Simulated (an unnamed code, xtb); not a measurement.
## Relaxing a trial structure of C2H2F2O+

The starting geometry of this gas-phase doublet has its atoms placed at random.

```xyz
7

C    -1.4254   -0.6574    0.0559
C     1.1891   -0.2798    0.2655
F     1.9738    0.8468   -0.6123
F    -0.2594   -0.4078    0.6260
O    -0.2776   -1.8531   -0.6111
H     1.1633    1.4753   -0.3706
H    -1.1354    0.3242   -0.6874
```

**Question.** Guess where an optimisation with r2SCAN-D4/def2-SVP ends from this start.

**Answer.** It loosens into CHO + CF + FH, which stay close as a complex (formulas without charges). Distances that change by over a tenth: C1–H7 (1.27 → 1.12 Å), C2–F4 (1.50 → 1.22 Å), F3–H6 (1.05 → 0.94 Å). Contacts that open: C1–F4 (1.32 → 2.96 Å). Contacts that close: C1–O5 (1.79 → 1.16 Å).

The energy falls by 12.15 eV over 31 steps:

| step | E − E(last) (eV) |
| --- | --- |
| 1 | 12.146 |
| 4 | 3.133 |
| 8 | 1.245 |
| 11 | 0.619 |
| 14 | 0.301 |
| 18 | 0.087 |
| 21 | 0.040 |
| 24 | 0.006 |
| 28 | 0.000 |
| 31 | 0.000 |

Final geometry (Å):

```yaml
atoms:
  - { symbol: C, position_ang: [-1.4684, -0.8275, -0.5099] }
  - { symbol: C, position_ang: [1.2776, -0.3623, 0.7817] }
  - { symbol: F, position_ang: [1.4963, 1.2706, -0.4154] }
  - { symbol: F, position_ang: [0.4548, 0.1557, 1.5167] }
  - { symbol: O, position_ang: [-0.3595, -1.0173, -0.7989] }
  - { symbol: H, position_ang: [2.2888, 1.2209, -0.9178] }
  - { symbol: H, position_ang: [-2.4612, -0.9921, -0.9903] }
```

From the same start GFN2-xTB ends elsewhere, differing in C1–C2 (1.46 against 3.07 Å here), C2–F3 (1.59 against 2.04 Å here).

From so rough a start the end depends on the optimiser's path, so another program may land elsewhere. The end wasn't checked by frequencies. Open shells are spin-unrestricted. Run with the unnamed code, 2.7 min on 1 thread of Intel(R) Xeon(R) Platinum 8488C (Sapphire Rapids), on a shared host.
